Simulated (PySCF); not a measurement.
# U-r2SCAN/STO-6G run of CClF (SMILES F[C]Cl)

What is the vertical triplet–singlet gap of CClF at U-r2SCAN/STO-6G? Input form: a Python script.

Program for the calculation: PySCF 2.14.0.

18 further runs of the same task are left out: 6 that didn't finish, 12 set aside as unsound or not needed.

### 1 The structure to begin with

The species is CClF (3 atoms), meant as a triplet with charge 0. As SMILES, `F[C]Cl`. The coordinates come from a GFN2-xTB relaxation.

Bond lengths: F1–C2 1.332 Å, C2–Cl3 1.644 Å. Angles: F1–C2–Cl3 123.8°.

### 2 The energy at U-r2SCAN/STO-6G

Contents of calc.py:

```python
from pyscf import gto, dft

system = gto.Mole()
system.atom = 'F -0.998630 0.639490 -0.473520; C -0.216580 -0.392190 -0.160770; Cl 1.215200 -0.247300 0.634290'
system.spin = 2
system.basis = 'sto-6g'
system.max_memory = 1860
system.verbose = 3
system.build()

ks = dft.UKS(system, xc='r2scan')
ks.grids.level = 5
ks.conv_tol = 1e-10
ks.kernel()
if not ks.converged:
    ks = ks.newton().run(ks.mo_coeff, ks.mo_occ)

e_final = ks.e_tot
print('E = %.10f Eh' % e_final)
```

Launch:

```bash
$ OMP_NUM_THREADS=1 python calc.py
```

Output:

```text
WARN: HOMO -0.077847447538603 >= LUMO -0.20814521618651

converged SCF energy = -595.757223058598  <S^2> = 2.0030795  2S+1 = 3.0020523
E = -595.7572230586 Eh
```

Run time: 6.3 s. Hardware: 1 thread of Arm Neoverse V1, shared host; peak memory 0.21 GiB.

### 3 The singlet

Contents of input.py:

```python
from pyscf import gto, dft

mol = gto.M(
    atom='''
F       -0.998630       0.639490      -0.473520
C       -0.216580      -0.392190      -0.160770
Cl       1.215200      -0.247300       0.634290
''',
    verbose=3,
    max_memory=1860,
    basis='sto-6g',
    charge=0,
)

mf = dft.RKS(mol, xc='r2scan')
mf.grids.level = 5
mf.conv_tol = 1e-10
mf.kernel()
if not mf.converged:
    mf = mf.newton().run(mf.mo_coeff, mf.mo_occ)

e_final = mf.e_tot
print(f'total energy: {e_final:.8f} hartree')
```

Launch:

```bash
$ OMP_NUM_THREADS=1 python input.py
```

Output:

```text
converged SCF energy = -595.772699220111
total energy: -595.77269922 hartree
```

It took 3.9 s on 1 thread of Arm Neoverse V1, shared host; peak memory 0.2 GiB.

### 4 Summary of results

At U-r2SCAN/STO-6G:

```
                                        quantity          value
                           triplet: total energy  -595.75722 Eh
                          triplet: dipole moment         0.80 D
     triplet: HOMO energy (highest over α and β)       -2.13 eV
      triplet: LUMO energy (lowest over α and β)       -0.82 eV
                                   triplet: ⟨S²⟩          2.003
                           singlet: total energy  -595.77270 Eh
                          singlet: dipole moment         1.52 D
                            singlet: HOMO energy       -2.53 eV
                            singlet: LUMO energy       -0.65 eV
                          singlet: HOMO–LUMO gap        1.88 eV
vertical energy of the singlet above the triplet      -0.421 eV
```

**Reading.** At this shape the singlet lies 0.42 eV (9.7 kcal/mol) below the triplet. In a minimal basis such a difference can be off by several eV, whatever the method.
